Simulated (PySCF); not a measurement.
# Na···H2P: magnetic exchange

Aim: compute the magnetic exchange of Na···H2P.

Computed with PySCF 2.14.0 and routines of our own; the level stands in each step. Atoms count from 0.

## (1) The starting structure

4 atoms, charge 0, high-spin multiplicity 3; geometry from: GFN2-xTB fragments, placed rigidly.

The system (radical pair): Na···H2P. The radical centres are 3.75 Å apart; the spin sites are atom 0 (1 unpaired) and atoms 1, 2, 3 (1 unpaired).

## (2) Magnetic exchange: CASSCF and SC-NEVPT2/def2-TZVP (2,2)

What the job is given:

```
{"job": {"kind": "cas", "basis": "def2-TZVP", "active": "magnetic", "zfs": true}, "charge": 0, "high_spin_multiplicity": 3, "spin_sites": [[[0], 1], [[1, 2, 3], 1]]}
Na    -0.524900     0.486100    -2.764200
P      0.175100     0.486100     0.921300
H      0.879400    -0.486200     0.217000
H     -0.529600    -0.486000     1.625900
```

Level: CASSCF and SC-NEVPT2/def2-TZVP spin states, gas phase.

On the command line:

```
$ OMP_NUM_THREADS=1 python exch_run.py task.json out
```

This one command runs all jobs of the session in turn.

Standard output:

```text
start orbitals: natural orbitals of the high-spin HF determinant (converged)
active space: 2 electrons in 2 orbitals, 13 closed; orbitals optimised for multiplicities 3 1
macro   0  E = -503.7280112420  dE =  0.000e+00  |g| = 5.040e-02
macro   1  E = -503.7288326593  dE = -8.214e-04  |g| = 1.957e-02
macro   2  E = -503.7291079218  dE = -2.753e-04  |g| = 9.616e-03
macro   3  E = -503.7291738417  dE = -6.592e-05  |g| = 6.756e-03
macro   4  E = -503.7292221310  dE = -4.829e-05  |g| = 2.651e-03
macro   5  E = -503.7292269775  dE = -4.846e-06  |g| = 1.314e-03
macro   6  E = -503.7292282222  dE = -1.245e-06  |g| = 6.176e-04
macro   7  E = -503.7292285721  dE = -3.499e-07  |g| = 4.085e-04
macro   8  E = -503.7292287435  dE = -1.714e-07  |g| = 2.666e-04
macro   9  E = -503.7292288130  dE = -6.951e-08  |g| = 1.747e-04
CASSCF converged, mean energy = -503.7292288130
2S+1 = 3  root 0  E(CAS) = -503.72216120  E(NEVPT2) = -504.02497481  occupations 1.000 1.000
2S+1 = 1  root 0  E(CAS) = -503.73629642  E(NEVPT2) = -504.04479384  occupations 1.610 0.390
2S+1 = 1  root 1  E(CAS) = -503.62999338  E(NEVPT2) = -504.01581437  occupations 1.969 0.031
2S+1 = 1  root 2  E(CAS) = -503.43424751  E(NEVPT2) = -503.78802860  occupations 1.999 0.001
D(spin-spin) = -0.0365 cm-1, E/D = 0.019
D(spin-orbit) = 0.0082 cm-1, D(total) = -0.0406 cm-1, E/D = 0.118
```

Wall time 2.3 s (1 thread of Intel Xeon Platinum 8488C (Sapphire Rapids), shared host).

In short:

| quantity | value |
| --- | --- |
| J (CASSCF) | -1551 cm⁻¹ |
| J (NEVPT2) | -2175 cm⁻¹ |
| low less high spin (NEVPT2) | -12.4 kcal/mol |
| diradical index y0 | 0.39 |
| zero-field D | -0.041 cm⁻¹ |

Mulliken spin populations of the high-spin state:

| atom | value (e) |
| --- | --- |
| Na0 | 1.01 |
| P1 | 0.99 |
| H2 | 0.00 |
| H3 | 0.00 |

## (3) Magnetic exchange: HF/def2-TZVP

What the job is given:

```
{"job": {"kind": "bs", "xc": "HF", "basis": "def2-TZVP", "rks": true}, "charge": 0, "high_spin_multiplicity": 3, "spin_sites": [[[0], 1], [[1, 2, 3], 1]]}
Na    -0.524900     0.486100    -2.764200
P      0.175100     0.486100     0.921300
H      0.879400    -0.486200     0.217000
H     -0.529600    -0.486000     1.625900
```

Level: HF/def2-TZVP high-spin, broken-symmetry and restricted single points, gas phase.

Standard output:

```text
high-spin state, multiplicity 3
final grid: 33984 points
cycle   1  E = -503.7067133606  dE = -2.803e-01  |g| = 1.331e-01  |ddm| = 1.006e+00
cycle   2  E = -503.7254642434  dE = -1.875e-02  |g| = 4.678e-02  |ddm| = 2.573e-01
cycle   3  E = -503.7281131937  dE = -2.649e-03  |g| = 1.923e-02  |ddm| = 1.267e-01
cycle   4  E = -503.7288323766  dE = -7.192e-04  |g| = 6.080e-03  |ddm| = 9.355e-02
cycle   5  E = -503.7289181027  dE = -8.573e-05  |g| = 2.067e-03  |ddm| = 3.588e-02
cycle   6  E = -503.7289284761  dE = -1.037e-05  |g| = 6.655e-04  |ddm| = 1.156e-02
cycle   7  E = -503.7289295801  dE = -1.104e-06  |g| = 2.008e-04  |ddm| = 2.297e-03
cycle   8  E = -503.7289296878  dE = -1.077e-07  |g| = 7.524e-05  |ddm| = 7.847e-04
cycle   9  E = -503.7289297075  dE = -1.970e-08  |g| = 3.462e-05  |ddm| = 4.537e-04
cycle  10  E = -503.7289297134  dE = -5.941e-09  |g| = 1.670e-05  |ddm| = 2.448e-04
converged SCF energy = -503.7289297134

broken-symmetry state, M_S = 0, start: spins of the second site flipped
final grid: 33984 points
cycle   1  E = -503.7312502956  dE = -9.057e-03  |g| = 2.948e-02  |ddm| = 1.242e-01
cycle   2  E = -503.7334621739  dE = -2.212e-03  |g| = 1.474e-02  |ddm| = 6.775e-02
cycle   3  E = -503.7345395615  dE = -1.077e-03  |g| = 5.673e-03  |ddm| = 6.990e-02
cycle   4  E = -503.7347849831  dE = -2.454e-04  |g| = 2.962e-03  |ddm| = 3.440e-02
cycle   5  E = -503.7348693421  dE = -8.436e-05  |g| = 1.657e-03  |ddm| = 2.228e-02
cycle   6  E = -503.7348976205  dE = -2.828e-05  |g| = 7.351e-04  |ddm| = 1.652e-02
cycle   7  E = -503.7349013443  dE = -3.724e-06  |g| = 3.313e-04  |ddm| = 5.665e-03
cycle   8  E = -503.7349019701  dE = -6.258e-07  |g| = 1.592e-04  |ddm| = 1.998e-03
cycle   9  E = -503.7349021165  dE = -1.464e-07  |g| = 7.735e-05  |ddm| = 7.495e-04
cycle  10  E = -503.7349021532  dE = -3.676e-08  |g| = 3.080e-05  |ddm| = 4.130e-04
cycle  11  E = -503.7349021583  dE = -5.095e-09  |g| = 9.251e-06  |ddm| = 1.795e-04
converged SCF energy = -503.7349021583

<S^2> high spin = 2.0199, broken symmetry = 0.8930
E(HS) - E(BS) = 1310.80 cm-1
J_noodleman = -1310.80 cm-1
J_unprojected = -655.40 cm-1
J_yamaguchi = -1163.22 cm-1

restricted closed-shell singlet
final grid: 33984 points
cycle   1  E = -503.7053638192  dE = -5.704e-02  |g| = 1.778e-01  |ddm| = 8.285e-01
cycle   2  E = -503.7134472568  dE = -8.083e-03  |g| = 7.391e-02  |ddm| = 3.207e-01
cycle   3  E = -503.7152800937  dE = -1.833e-03  |g| = 1.553e-02  |ddm| = 9.051e-02
cycle   4  E = -503.7156916013  dE = -4.115e-04  |g| = 5.621e-03  |ddm| = 6.089e-02
cycle   5  E = -503.7157431144  dE = -5.151e-05  |g| = 1.180e-03  |ddm| = 2.576e-02
cycle   6  E = -503.7157466303  dE = -3.516e-06  |g| = 3.429e-04  |ddm| = 6.659e-03
cycle   7  E = -503.7157469574  dE = -3.271e-07  |g| = 8.969e-05  |ddm| = 2.223e-03
cycle   8  E = -503.7157469724  dE = -1.497e-08  |g| = 2.647e-05  |ddm| = 4.314e-04
cycle   9  E = -503.7157469735  dE = -1.072e-09  |g| = 7.042e-06  |ddm| = 1.117e-04
converged SCF energy = -503.7157469735
```

Wall time 1.1 s (1 thread of Intel Xeon Platinum 8488C (Sapphire Rapids), shared host).

Key values:

| quantity | value |
| --- | --- |
| J (Yamaguchi) | -1163 cm⁻¹ |
| low less high spin, projected | -6.7 kcal/mol |
| closed shell less high spin (no spin gap: the broken-symmetry state lies far lower) | 8.3 kcal/mol |

## (4) Magnetic exchange: B3LYP/def2-TZVP

What the job is given:

```
{"job": {"kind": "bs", "xc": "B3LYP", "grid": 1, "basis": "def2-TZVP", "rks": true}, "charge": 0, "high_spin_multiplicity": 3, "spin_sites": [[[0], 1], [[1, 2, 3], 1]]}
Na    -0.524900     0.486100    -2.764200
P      0.175100     0.486100     0.921300
H      0.879400    -0.486200     0.217000
H     -0.529600    -0.486000     1.625900
```

Method: B3LYP/def2-TZVP high-spin, broken-symmetry and restricted single points, gas phase.

Standard output:

```text
high-spin state, multiplicity 3
final grid: 17472 points
cycle   1  E = -504.8239666832  dE = -1.216e-02  |g| = 3.946e-02  |ddm| = 2.368e-01
cycle   2  E = -504.8243261315  dE = -3.594e-04  |g| = 2.982e-02  |ddm| = 7.777e-02
cycle   3  E = -504.8246302057  dE = -3.041e-04  |g| = 2.440e-03  |ddm| = 2.663e-02
cycle   4  E = -504.8246344505  dE = -4.245e-06  |g| = 9.110e-04  |ddm| = 4.848e-03
cycle   5  E = -504.8246351234  dE = -6.729e-07  |g| = 2.954e-04  |ddm| = 2.098e-03
cycle   6  E = -504.8246351984  dE = -7.501e-08  |g| = 6.585e-05  |ddm| = 4.857e-04
cycle   7  E = -504.8246352034  dE = -4.946e-09  |g| = 1.754e-05  |ddm| = 1.439e-04
converged SCF energy = -504.8246352034

broken-symmetry state, M_S = 0, start: spins of the second site flipped
final grid: 17472 points
cycle   1  E = -504.8232118679  dE = -3.233e-04  |g| = 1.501e-01  |ddm| = 9.190e-01
cycle   2  E = -504.5052163631  dE =  3.180e-01  |g| = 4.437e-01  |ddm| = 1.442e+00
cycle   3  E = -504.8452551614  dE = -3.400e-01  |g| = 5.802e-02  |ddm| = 1.345e+00
cycle   4  E = -504.8498946426  dE = -4.639e-03  |g| = 3.936e-02  |ddm| = 3.171e-01
cycle   5  E = -504.8520936985  dE = -2.199e-03  |g| = 1.187e-02  |ddm| = 8.400e-02
cycle   6  E = -504.8522752313  dE = -1.815e-04  |g| = 7.055e-03  |ddm| = 2.982e-02
cycle   7  E = -504.8523620441  dE = -8.681e-05  |g| = 4.309e-03  |ddm| = 2.068e-02
cycle   8  E = -504.8524122448  dE = -5.020e-05  |g| = 3.065e-03  |ddm| = 1.913e-02
cycle   9  E = -504.8524970555  dE = -8.481e-05  |g| = 2.359e-03  |ddm| = 5.906e-02
cycle  10  E = -504.8525047408  dE = -7.685e-06  |g| = 1.909e-03  |ddm| = 4.364e-02
cycle  11  E = -504.8525138242  dE = -9.083e-06  |g| = 5.823e-04  |ddm| = 1.175e-02
cycle  12  E = -504.8525140543  dE = -2.300e-07  |g| = 3.775e-04  |ddm| = 1.344e-02
cycle  13  E = -504.8525149635  dE = -9.092e-07  |g| = 2.570e-05  |ddm| = 6.955e-03
cycle  14  E = -504.8525149642  dE = -7.669e-10  |g| = 1.122e-05  |ddm| = 4.442e-05
converged SCF energy = -504.8525149642

<S^2> high spin = 2.0051, broken symmetry = 0.2363
E(HS) - E(BS) = 6118.90 cm-1
J_noodleman = -6118.90 cm-1
J_unprojected = -3059.45 cm-1
J_yamaguchi = -3459.42 cm-1

restricted closed-shell singlet
final grid: 17472 points
cycle   1  E = -504.2721012496  dE =  5.022e-01  |g| = 8.235e-01  |ddm| = 2.702e+00
cycle   2  E = -504.2732139742  dE = -1.113e-03  |g| = 1.329e+00  |ddm| = 3.243e+00
cycle   3  E = -504.7439681995  dE = -4.708e-01  |g| = 4.127e-01  |ddm| = 1.149e+00
cycle   4  E = -504.8470380831  dE = -1.031e-01  |g| = 6.786e-02  |ddm| = 8.337e-01
cycle   5  E = -504.8453394068  dE =  1.699e-03  |g| = 9.784e-02  |ddm| = 4.953e-01
cycle   6  E = -504.8512939356  dE = -5.955e-03  |g| = 2.992e-02  |ddm| = 1.723e-01
cycle   7  E = -504.8518773330  dE = -5.834e-04  |g| = 6.829e-03  |ddm| = 6.618e-02
cycle   8  E = -504.8519010197  dE = -2.369e-05  |g| = 1.275e-03  |ddm| = 1.124e-02
cycle   9  E = -504.8519020887  dE = -1.069e-06  |g| = 1.064e-04  |ddm| = 3.368e-03
cycle  10  E = -504.8519020801  dE =  8.625e-09  |g| = 1.490e-04  |ddm| = 4.382e-04
cycle  11  E = -504.8519020957  dE = -1.556e-08  |g| = 1.843e-05  |ddm| = 3.416e-04
cycle  12  E = -504.8519020959  dE = -2.137e-10  |g| = 3.412e-06  |ddm| = 3.603e-05
converged SCF energy = -504.8519020959
```

Run time: 3.9 s. Hardware: 1 thread of Intel Xeon Platinum 8488C (Sapphire Rapids), shared host.

J and the spin gap of this run are not to be taken as properties: the broken-symmetry state has ⟨S²⟩ 0.24 where antiparallel sites give about 1.0, so the electrons meant to stay apart are largely paired.

Key values:

```
                   quantity           value
closed shell less high spin  -17.1 kcal/mol
```

## (5) Magnetic exchange: CASSCF and SC-NEVPT2/def2-TZVP (4,4)

What the job is given:

```
{"job": {"kind": "cas", "basis": "def2-TZVP", "active": "natural", "max": 4, "thr": 0.008, "zfs": false}, "charge": 0, "high_spin_multiplicity": 3, "spin_sites": [[[0], 1], [[1, 2, 3], 1]]}
Na    -0.524900     0.486100    -2.764200
P      0.175100     0.486100     0.921300
H      0.879400    -0.486200     0.217000
H     -0.529600    -0.486000     1.625900
```

With the program's defaults for keys left out, this is: CASSCF and SC-NEVPT2/def2-TZVP spin states, gas phase.

Standard output:

```text
start orbitals: natural orbitals of the high-spin HF determinant (converged)
active space: 4 electrons in 4 orbitals, 12 closed; orbitals optimised for multiplicities 3 1
macro   0  E = -503.7411196073  dE =  0.000e+00  |g| = 4.458e-02
macro   1  E = -503.7420369729  dE = -9.174e-04  |g| = 1.848e-02
macro   2  E = -503.7424845594  dE = -4.476e-04  |g| = 9.916e-03
macro   3  E = -503.7426063955  dE = -1.218e-04  |g| = 8.224e-03
macro   4  E = -503.7427040310  dE = -9.764e-05  |g| = 4.307e-03
macro   5  E = -503.7427231435  dE = -1.911e-05  |g| = 2.308e-03
macro   6  E = -503.7427295580  dE = -6.415e-06  |g| = 1.348e-03
macro   7  E = -503.7427319860  dE = -2.428e-06  |g| = 9.352e-04
macro   8  E = -503.7427333550  dE = -1.369e-06  |g| = 6.122e-04
macro   9  E = -503.7427337857  dE = -4.307e-07  |g| = 3.765e-04
macro  10  E = -503.7427339172  dE = -1.315e-07  |g| = 1.772e-04
macro  11  E = -503.7427339434  dE = -2.620e-08  |g| = 7.147e-05
CASSCF converged, mean energy = -503.7427339434
2S+1 = 3  root 0  E(CAS) = -503.73597120  E(NEVPT2) = -504.01923038  occupations 1.979 1.001 0.999 0.021
2S+1 = 1  root 0  E(CAS) = -503.74949669  E(NEVPT2) = -504.03778841  occupations 1.981 1.578 0.421 0.020
```

Run time: 0.5 s. Hardware: 1 thread of Intel Xeon Platinum 8488C (Sapphire Rapids), shared host.

In short:

```csv
quantity,value
J (CASSCF),-1484 cm⁻¹
J (NEVPT2),-2037 cm⁻¹
low less high spin (NEVPT2),-11.6 kcal/mol
diradical index y0,0.42
```

## (6) Magnetic exchange: CASSCF and SC-NEVPT2/pcseg-2 (2,2) in acetonitrile

What the job is given:

```
{"job": {"kind": "cas", "basis": "pcseg-2", "active": "natural", "max": 4, "thr": 0.008, "zfs": false, "x2c": false, "orbitals": "high", "solvent": "acetonitrile"}, "charge": 0, "high_spin_multiplicity": 3, "spin_sites": [[[0], 1], [[1, 2, 3], 1]]}
Na    -0.524900     0.486100    -2.764200
P      0.175100     0.486100     0.921300
H      0.879400    -0.486200     0.217000
H     -0.529600    -0.486000     1.625900
```

Method: CASSCF and SC-NEVPT2/pcseg-2 spin states, IEF-PCM acetonitrile.

Standard output:

```text
start orbitals: natural orbitals of the high-spin HF determinant (converged)
active space: 2 electrons in 2 orbitals, 13 closed; orbitals optimised for multiplicities 3
macro   0  E = -503.7209285217  dE =  0.000e+00  |g| = 1.480e-02
macro   1  E = -503.7209808706  dE = -5.235e-05  |g| = 5.319e-03
macro   2  E = -503.7209904010  dE = -9.530e-06  |g| = 1.504e-03
macro   3  E = -503.7209907412  dE = -3.402e-07  |g| = 4.358e-04
macro   4  E = -503.7209907810  dE = -3.983e-08  |g| = 7.907e-05
CASSCF converged, mean energy = -503.7209907810
2S+1 = 3  root 0  E(CAS) = -503.72099078  E(NEVPT2) = -503.87649222  occupations 1.000 1.000
2S+1 = 1  root 0  E(CAS) = -503.72660541  E(NEVPT2) = -503.88560502  occupations 1.412 0.588
```

It took 1.5 s on 1 thread of Intel Xeon Platinum 8488C (Sapphire Rapids), shared host.

The solvent's field is frozen at that of the high-spin determinant; only differences between these total energies have meaning.

J and the spin gap of this run are not to be taken as properties: the orbitals were optimised for multiplicity 3 alone, so the other state lies too high.

## (7) Magnetic exchange: B3LYP/cc-pVTZ, other SCF options

What the job is given:

```
{"job": {"kind": "bs", "xc": "B3LYP", "grid": 1, "basis": "cc-pVTZ", "rks": true, "scf": {"guess": "1e", "max_cycle": 99}, "x2c": false}, "charge": 0, "high_spin_multiplicity": 3, "spin_sites": [[[0], 1], [[1, 2, 3], 1]]}
Na    -0.524900     0.486100    -2.764200
P      0.175100     0.486100     0.921300
H      0.879400    -0.486200     0.217000
H     -0.529600    -0.486000     1.625900
```

With the program's defaults for keys left out, this is: B3LYP/cc-pVTZ high-spin, broken-symmetry and restricted single points, gas phase.

Standard output:

```text
high-spin state, multiplicity 3
final grid: 17472 points
cycle   1  E = -492.9113300890  dE = -7.445e+00  |g| = 5.706e+00  |ddm| = 5.552e+01
cycle   2  E = -462.6677930734  dE =  3.024e+01  |g| = 5.501e+00  |ddm| = 1.365e+01
cycle   3  E = -493.6050816163  dE = -3.094e+01  |g| = 2.014e+00  |ddm| = 1.776e+02
cycle   4  E = -470.0387542386  dE =  2.357e+01  |g| = 3.654e+00  |ddm| = 1.776e+02
cycle   5  E = -503.8286792577  dE = -3.379e+01  |g| = 1.197e+00  |ddm| = 5.814e+00
cycle   6  E = -504.7956482008  dE = -9.670e-01  |g| = 1.288e-01  |ddm| = 3.945e+00
cycle   7  E = -504.8279385808  dE = -3.229e-02  |g| = 8.284e-02  |ddm| = 1.638e+00
cycle   8  E = -504.8335139695  dE = -5.575e-03  |g| = 2.535e-02  |ddm| = 2.997e-01
cycle   9  E = -504.8342160347  dE = -7.021e-04  |g| = 8.539e-03  |ddm| = 1.616e-01
cycle  10  E = -504.8343046327  dE = -8.860e-05  |g| = 2.824e-03  |ddm| = 1.118e-01
cycle  11  E = -504.8343129573  dE = -8.325e-06  |g| = 9.634e-04  |ddm| = 2.040e-02
cycle  12  E = -504.8343140161  dE = -1.059e-06  |g| = 2.026e-04  |ddm| = 9.284e-03
cycle  13  E = -504.8343140702  dE = -5.409e-08  |g| = 4.879e-05  |ddm| = 1.865e-03
cycle  14  E = -504.8343140752  dE = -5.045e-09  |g| = 2.824e-05  |ddm| = 2.572e-04
converged SCF energy = -504.8343140752

broken-symmetry state, M_S = 0, start: spins of the second site flipped
final grid: 17472 points
cycle   1  E = -504.8324597669  dE =  9.593e-05  |g| = 1.481e-01  |ddm| = 1.365e+00
cycle   2  E = -504.5064192456  dE =  3.260e-01  |g| = 4.367e-01  |ddm| = 3.353e+00
cycle   3  E = -504.8550322809  dE = -3.486e-01  |g| = 5.514e-02  |ddm| = 3.205e+00
cycle   4  E = -504.8586322991  dE = -3.600e-03  |g| = 4.715e-02  |ddm| = 6.559e-01
cycle   5  E = -504.8615869300  dE = -2.955e-03  |g| = 1.895e-02  |ddm| = 1.626e-01
cycle   6  E = -504.8620979000  dE = -5.110e-04  |g| = 8.044e-03  |ddm| = 8.172e-02
cycle   7  E = -504.8622167042  dE = -1.188e-04  |g| = 4.224e-03  |ddm| = 4.133e-02
cycle   8  E = -504.8622699103  dE = -5.321e-05  |g| = 2.903e-03  |ddm| = 3.577e-02
cycle   9  E = -504.8623452518  dE = -7.534e-05  |g| = 2.450e-03  |ddm| = 1.311e-01
cycle  10  E = -504.8623495130  dE = -4.261e-06  |g| = 1.347e-03  |ddm| = 1.849e-02
cycle  11  E = -504.8623543943  dE = -4.881e-06  |g| = 2.182e-04  |ddm| = 2.335e-02
cycle  12  E = -504.8623544208  dE = -2.652e-08  |g| = 5.627e-05  |ddm| = 3.204e-03
cycle  13  E = -504.8623544663  dE = -4.550e-08  |g| = 2.632e-05  |ddm| = 3.477e-03
cycle  14  E = -504.8623544686  dE = -2.244e-09  |g| = 7.228e-06  |ddm| = 3.835e-04
converged SCF energy = -504.8623544686

<S^2> high spin = 2.0049, broken symmetry = 0.2409
E(HS) - E(BS) = 6154.15 cm-1
J_noodleman = -6154.15 cm-1
J_unprojected = -3077.08 cm-1
J_yamaguchi = -3488.80 cm-1

restricted closed-shell singlet
final grid: 17472 points
cycle   1  E = -491.4627905080  dE = -6.043e+00  |g| = 9.604e+00  |ddm| = 7.368e+01
cycle   2  E = -461.4058652331  dE =  3.006e+01  |g| = 8.113e+00  |ddm| = 1.418e+01
cycle   3  E = -490.4175350341  dE = -2.901e+01  |g| = 2.676e+00  |ddm| = 2.929e+02
cycle   4  E = -468.3358082450  dE =  2.208e+01  |g| = 5.783e+00  |ddm| = 2.930e+02
cycle   5  E = -497.2557090867  dE = -2.892e+01  |g| = 3.010e+00  |ddm| = 6.776e+00
cycle   6  E = -504.4410709919  dE = -7.185e+00  |g| = 1.029e+00  |ddm| = 4.805e+00
cycle   7  E = -504.7909147398  dE = -3.498e-01  |g| = 4.224e-01  |ddm| = 4.535e+00
cycle   8  E = -504.8517454593  dE = -6.083e-02  |g| = 1.502e-01  |ddm| = 2.094e+00
cycle   9  E = -504.8591944729  dE = -7.449e-03  |g| = 7.449e-02  |ddm| = 6.985e-01
cycle  10  E = -504.8616668529  dE = -2.472e-03  |g| = 8.765e-03  |ddm| = 3.203e-01
cycle  11  E = -504.8614699519  dE =  1.969e-04  |g| = 1.770e-02  |ddm| = 9.648e-02
cycle  12  E = -504.8616901480  dE = -2.202e-04  |g| = 3.925e-03  |ddm| = 6.947e-02
cycle  13  E = -504.8616998190  dE = -9.671e-06  |g| = 9.826e-04  |ddm| = 1.576e-02
cycle  14  E = -504.8617005118  dE = -6.927e-07  |g| = 9.384e-05  |ddm| = 4.741e-03
cycle  15  E = -504.8617005179  dE = -6.169e-09  |g| = 1.377e-05  |ddm| = 6.995e-04
converged SCF energy = -504.8617005179
```

Run time: 6.4 s. Hardware: 1 thread of Intel Xeon Platinum 8488C (Sapphire Rapids), shared host.

J and the spin gap of this run are not to be taken as properties: the broken-symmetry state has ⟨S²⟩ 0.24 where antiparallel sites give about 1.0, so the electrons meant to stay apart are largely paired.

Key values:

```csv
quantity,value
closed shell less high spin,-17.2 kcal/mol
```

[end of part 1 of 2]
